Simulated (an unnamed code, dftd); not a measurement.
System: SO₂, charge 0, singlet. SO2 (SMILES O=S=O).
B3LYP-D3(BJ)/def2-TZVP minimum from the unnamed code:
```xyz
3

S     -0.0171     0.0041     0.3653
O      0.0256     1.2345    -0.3789
O      0.0086    -1.2427    -0.3517
```

Quantity: enthalpy of formation at 298 K (by atomisation, with harmonic B3LYP-D3(BJ) thermal terms and the atoms' measured values of the G2/97 table; no spin-orbit terms), in kcal/mol. Open shells are spin-unrestricted; no spin-orbit coupling. Cores are frozen in correlated methods. Rows without X2C or -DK are non-relativistic. CBS(X,Y): correlation extrapolated as X^-3, Hartree-Fock from the larger set (Q,5: extrapolated as (X+1)exp(-9√X)). A bracket is a step between two methods taken in the basis named. The functionals are non-relativistic, so their misses hold any scalar relativity. 'core' is core correlation in cc-pwCVTZ (1s frozen past Ne), 'X2C' scalar relativity in cc-pVTZ-DK, both at CCSD(T). The restricted determinant of O2S (O=S=O, singlet) is unstable towards broken spin symmetry in at least one set run.

Compared with CCSD(T)/CBS(cc-pV(Q+d)Z,cc-pV(5+d)Z) + [CCSDT(Q) - CCSD(T)]/cc-pV(T+d)Z + core + X2C (unnamed code): -72.9 kcal/mol.

Costs are rough ratios of core time, to one figure, on one kind of shared machine, summed over the single points of the molecules; atoms, geometries and frequencies are left out. The first row took roughly 2 core seconds; short runs hold start-up time.

```tsv
level	program	cost relative to the first row	difference (kcal/mol)
CCSD(T)/cc-pV(D+d)Z	unnamed code	1	56.5
PBE/def2-TZVPD	unnamed code	1	-18.6
CAM-B3LYP-D4/def2-TZVPD	unnamed code + dftd4	2	8.3
CCSD(T)/cc-pV(Q+d)Z	unnamed code	10	9.0
CCSDT(Q)/cc-pV(D+d)Z	unnamed code	20	54.8
CCSD(T)/CBS(cc-pV(T+d)Z,cc-pV(Q+d)Z) + core + X2C	unnamed code	40	2.9
```

The dearest row costs roughly 40 times the first. Costs within a factor of two don't rank. The table holds for this case alone.
